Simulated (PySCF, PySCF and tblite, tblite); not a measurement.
# C₄H₆O₂: conformers and averaged spectra, part 3 of 3

PySCF and tblite. Atoms count from 0.

## (13) Shieldings, conformer 2: PBE0/pcSseg-1 in methanol

The job: settings as JSON, then the geometry in Å.

```
{"job": {"xc": "PBE0", "basis": "pcSseg-1", "solvent": "methanol", "kind": "nmr", "pop": false}, "charge": 0, "multiplicity": 1}
C     -2.337758     0.102285    -0.023974
C     -1.312676     0.760910     0.515773
O      0.033759     0.537365     0.390402
C      0.576143    -0.460718    -0.347415
C      2.070434    -0.428598    -0.223490
O     -0.054768    -1.251415    -0.989224
H     -2.217494    -0.756634    -0.679854
H     -3.340689     0.459223     0.217751
H     -1.458164     1.622503     1.172237
H      2.508378    -1.162869    -0.908282
H      2.357011    -0.669177     0.811918
H      2.452145     0.578965    -0.441356
```

Standard output:

```text
coarse grid: 10240 points
cycle   1  E = -305.9001769564  dE =  9.051e-01  |g| = 8.566e-01  |ddm| = 2.996e+00
cycle   2  E = -305.6571101897  dE =  2.431e-01  |g| = 1.438e+00  |ddm| = 1.344e+00
cycle   3  E = -306.0297925032  dE = -3.727e-01  |g| = 2.103e-01  |ddm| = 9.509e-01
cycle   4  E = -306.0375947596  dE = -7.802e-03  |g| = 6.301e-02  |ddm| = 1.584e-01
cycle   5  E = -306.0381804695  dE = -5.857e-04  |g| = 1.938e-02  |ddm| = 3.919e-02
cycle   6  E = -306.0382565919  dE = -7.612e-05  |g| = 4.525e-03  |ddm| = 1.369e-02
cycle   7  E = -306.0382606219  dE = -4.030e-06  |g| = 1.740e-03  |ddm| = 3.904e-03
final grid: 99480 points
cycle   8  E = -306.0953904135  dE = -9.896e-06  |g| = 1.354e-02  |ddm| = 1.933e-02
cycle   9  E = -306.0953430166  dE =  4.740e-05  |g| = 2.116e-02  |ddm| = 1.945e-02
cycle  10  E = -306.0954237217  dE = -8.071e-05  |g| = 1.427e-03  |ddm| = 1.214e-02
cycle  11  E = -306.0954241122  dE = -3.905e-07  |g| = 2.981e-04  |ddm| = 9.021e-04
cycle  12  E = -306.0954241249  dE = -1.269e-08  |g| = 1.326e-04  |ddm| = 2.507e-04
cycle  13  E = -306.0954241282  dE = -3.268e-09  |g| = 3.179e-05  |ddm| = 9.767e-05
cycle  14  E = -306.0954241284  dE = -2.160e-10  |g| = 8.802e-06  |ddm| = 2.552e-05
converged SCF energy = -306.0954241284

GIAO shielding tensors (ppm)
atom      isotropic    diamagn.    paramagn.     s11        s22        s33       span
  0 C       77.007     257.660    -180.652    -30.087     97.039    164.071    194.158
  1 C       31.745     250.011    -218.266    -78.205     72.219    101.221    179.426
  2 O       84.830     403.833    -319.002   -110.673    119.862    245.302    355.975
  3 C        7.533     251.519    -243.986    -96.758     55.593     63.764    160.521
  4 C      160.559     248.838     -88.279    137.274    151.862    192.542     55.268
  5 O     -113.181     405.294    -518.476   -411.828   -195.921    268.204    680.033
  6 H       24.855      32.328      -7.473     20.928     24.258     29.378      8.450
  7 H       26.184      28.050      -1.866     24.716     25.334     28.501      3.785
  8 H       24.738      29.493      -4.755     21.144     25.639     27.431      6.287
  9 H       29.463      27.618       1.845     25.489     28.023     34.877      9.388
 10 H       28.689      27.884       0.805     25.431     27.313     33.324      7.892
 11 H       28.828      28.211       0.617     25.213     27.821     33.449      8.237
```

It took 8.7 s on 1 thread of Arm Neoverse V1, shared host; peak memory 0.72 GiB.

In short: HOMO -7.45 eV, LUMO -0.43 eV; dipole 2.57 D.

## (14) Averages: properties at PBE0/pcSseg-1 in methanol

The job: settings as JSON, then the geometry in Å.

```
{"job": {"study": "conf", "smiles": "C=COC(C)=O", "search": {"seed": 4705, "n_embed": 90, "ff_keep": 18, "window": 3.0, "nmax": 8, "temps": [150, 200, 250, 298.15, 400], "t_ref": 298.15, "order": 0.0005, "geom": true}, "level": {"nmr": {"xc": "PBE0", "basis": "pcSseg-1", "solvent": "methanol"}, "change": "PBE0/pcSseg-1; solvent methanol", "top": 4}, "kind": "conf"}, "charge": 0, "multiplicity": 1}
C      2.436919     0.686600    -0.054548
C      1.458931    -0.058915     0.450457
O      0.152296     0.204714     0.140320
C     -0.809107    -0.611715     0.644240
C     -2.160955    -0.176487     0.172137
O     -0.574470    -1.549940     1.351700
H      2.226483     1.520166    -0.727830
H      3.472469     0.463744     0.205158
H      1.599866    -0.907874     1.123974
H     -2.241435    -0.357881    -0.910799
H     -2.294532     0.902395     0.332479
H     -2.934265    -0.746123     0.699046
```

Standard output:

```text
conformer  sym    E(xTB)   E(DFT)   G(298.15 K)  weight  dipole/D
    1     C1      0.000    0.000    0.000   0.9967    2.237
    2     C1      1.311    2.981    3.389   0.0033    2.572

mean shielding (ppm) by class
class atoms           150 K      200 K      250 K   298.15 K      400 K
  0 C  0             83.244     83.242     83.236     83.223     83.174
  1 C  1             36.502     36.501     36.496     36.487     36.449
  2 O  2             72.606      72.61     72.621     72.646     72.744
  3 C  3             10.876     10.876     10.872     10.866     10.839
  4 C  4            162.383    162.382    162.381    162.377    162.362
  5 O  5            -83.992      -84.0    -84.028    -84.087     -84.32
  6 H  6             26.024     26.023     26.022      26.02     26.011
  7 H  7             26.276     26.276     26.276     26.276     26.275
  8 H  8             23.553     23.553     23.554     23.557     23.566
  9 H  9,10,11       28.994     28.994     28.994     28.994     28.994
```

Run time: 18 s. Hardware: 1 thread of Arm Neoverse V1, shared host. This counts the runs that the step sums up.

Against the first level, at 298 K (shifts, ppm; largest changes first):

```csv
atoms,KT3/pcSseg-2,PBE0/pcSseg-1 in methanol,change
O5,399.5,427.1,+27.6
C3,162.2,174.6,+12.4
C0,91.6,102.2,+10.7
O2,260.3,270.3,+10.0
C1,141.7,149.0,+7.2
C4,20.2,23.1,+2.9
H7,4.40,4.96,+0.57
H6,4.79,5.22,+0.43
"H9, H10, H11",1.98,2.25,+0.26
H8,7.92,7.68,-0.24
```

Weights: from PBE0/def2-TZVP energies 1: 100 %, 2: 0 %; from PBE0/pcSseg-1 in methanol energies 1: 100 %, 2: 0 % (with a dispersion term where the level has one and the same thermal terms, so they don't follow from the SCF energies alone). Times: 2.9 min and 18 s.

## (15) Results

This closing draws on all 3 parts.

```
                          quantity                                                 value
                        conformers  2; the first in weight is no. 1 (C1), 100 % at 298 K
           root-mean-square dipole                                                1.84 D
averaged ¹³C shifts (KT3/pcSseg-2)                          162.2, 141.7, 91.6, 20.2 ppm
 averaged ¹H shifts (KT3/pcSseg-2)                            7.92, 4.79, 4.40, 1.98 ppm
```

What this shows: Conformer 1 leads with 100 % at 298 K, and its share goes from 100 % at 150 K to 99 % at 400 K. Against 3 measured ¹H shifts the average misses by 0.30 ppm, the leading conformer alone by 0.30 ppm. Vibration and solvent are missing from the shifts, so part of that gap is not the functional's. Among vicinal couplings, O2–H7 differs most between the conformers listed (-11.9 for no. 1, -4.0 for no. 2; average -11.8 Hz). Going from KT3/pcSseg-2 to PBE0/pcSseg-1 in methanol moves O5 most, by 27.6 ppm; the energies behind both averages, dispersion terms included where typed, rank the same conformer first.
